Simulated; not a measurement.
Input file for the program: R-B3LYP/def2-TZVPPD on HF (SMILES F) with ghost functions, monomers drawn apart or pushed together. Files ending in .json are basis or fitting sets from the Basis Set Exchange.

Input:
```yaml
crystal:
  periodic: [false, false, false]
  atoms:
    - {symbol: F, position_ang: [-0.30930747, -0.02402792, -0.31728572]}
    - {symbol: H, position_ang: [-0.24903741, -0.01129726, 0.60755849]}
basis:
  gaussian:
    orbitals: def2-TZVPPD.json
    ghost_atoms:
      - {symbol: C, position_ang: [0.03531830, -0.03472908, 3.80507797]}
      - {symbol: H, position_ang: [-0.16795279, 0.98164414, 3.46528507]}
      - {symbol: H, position_ang: [0.11274274, -0.02810650, 4.89073975]}
      - {symbol: H, position_ang: [-0.77954270, -0.70046592, 3.51819316]}
      - {symbol: H, position_ang: [0.97822617, -0.39093301, 3.38913137]}
hamiltonian:
  xc: {name: B3LYP}
scf: {lower_state_search: off}
```

Program output:

```
WARN dft: RAYON_NUM_THREADS=2 ignored (pool sized by the plan → 2); use --threads N
Functional definition: B3LYP
these checks for a lower state are left out or cut short: stability, starts, cluster_reference, orbital_swaps, neighbouring_geometries, increment
integrals: 0.03 GiB planned
620 factors; their error is unknown
mean field: 0.44 GiB planned
mean field evaluation 1: about -2733.0346 eV, gradient 3.4e1 eV
mean field evaluation 2: about -2730.1714 eV, gradient 5.8e1 eV
mean field evaluation 4: about -2734.6064 eV, gradient 1.9e-1 eV
mean field evaluation 8: about -2734.6138 eV, gradient 1.0e-2 eV
mean field -2734.61376862 eV, -100.4952024090 hartree, gradient 1.4e-6 eV, S^2 0.000000; 0 other end points of the search recorded, 0 dependent functions left out
reference -2734.61394155 eV, -100.4952087642 hartree; 5, 5 occupied and 157, 157 virtual orbitals, 620 factors
Total energy: -2734.61394155 eV, -100.4952087642 hartree
Checks for a lower state left out: stability, starts, cluster_reference, orbital_swaps, neighbouring_geometries, increment
```

Self-consistency was reached.

Cost: very roughly 1.6 core-seconds.
